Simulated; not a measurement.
The lattice constants in a series of structures.

Cell A: Sc5Si3 (P6₃/mcm), 16 atoms in the cell; this is a cell from a database of computed structures that this text hasn't matched to a measured one, k-point mesh 6×6×6 on the run's own vectors.
```
Sc5Si3
1.0
    0.00000     0.00000     5.82780
    7.89612     0.00000     0.00000
   -3.94806     6.83824     0.00000
Sc Si
10 6
Direct
  0.75000   0.00000   0.75771
  0.25000   0.00000   0.24229
  0.25000   0.24229   0.00000
  0.75000   0.75771   0.00000
  0.75000   0.24229   0.24229
  0.25000   0.75771   0.75771
  0.50000   0.33333   0.66667
  0.50000   0.66667   0.33333
  0.00000   0.66667   0.33333
  0.00000   0.33333   0.66667
  0.75000   0.39487   0.00000
  0.25000   0.60513   0.00000
  0.25000   0.39487   0.39487
  0.75000   0.60513   0.60513
  0.75000   0.00000   0.39487
  0.25000   0.00000   0.60513
```

Cell B: Y5Si3 (P6₃/mcm), 16 atoms in the cell, a perfect crystal on its own relaxed lattice; this is a cell from a database of computed structures that this text hasn't matched to a measured one, k-point mesh 4×4×5 on the run's own vectors.

Cell C: La5Si3 (P6₃/mcm), 16 atoms in the cell; this is a cell from a database of computed structures that this text hasn't matched to a measured one, k-point mesh 6×6×6 on the run's own vectors.
```xyz
16
Lattice="0.0000 0.0000 6.8674 8.9604 0.0000 0.0000 -4.4802 7.7599 0.0000" Properties=species:S:1:pos:R:3 pbc="T T T"
La     0.0000     5.1733     0.0000
La     4.4802     2.5866     0.0000
La     4.4802     2.5866     3.4337
La     0.0000     5.1733     3.4337
La     6.6999     0.0000     5.1506
La     2.2605     0.0000     1.7169
La     3.3499     5.8023     1.7169
La     1.1303     1.9577     5.1506
La     5.6104     5.8023     5.1506
La     7.8301     1.9577     1.7169
Si     3.5042     0.0000     5.1506
Si     5.4562     0.0000     1.7169
Si     1.7521     3.0347     1.7169
Si     2.7281     4.7252     5.1506
Si     7.2083     3.0347     5.1506
Si    -2.7281     4.7252     1.7169
```

Plane-wave PAW calculations with the program, its default PAW set. Each column's cells are at rest at that level; cells on a host keep its relaxed lattice. The structures are the rest points that the relaxations reached, not proven lowest. The meshes named are those of the closing points. Distinct lengths of the conventional cell; for sheets those of the run's cell.

Values (Å):

```csv
system,PBE
A,"7.896, 5.828"
B,"8.452, 6.381"
C,"8.960, 6.867"
```

With PBE the first length is lowest for A and highest for C.
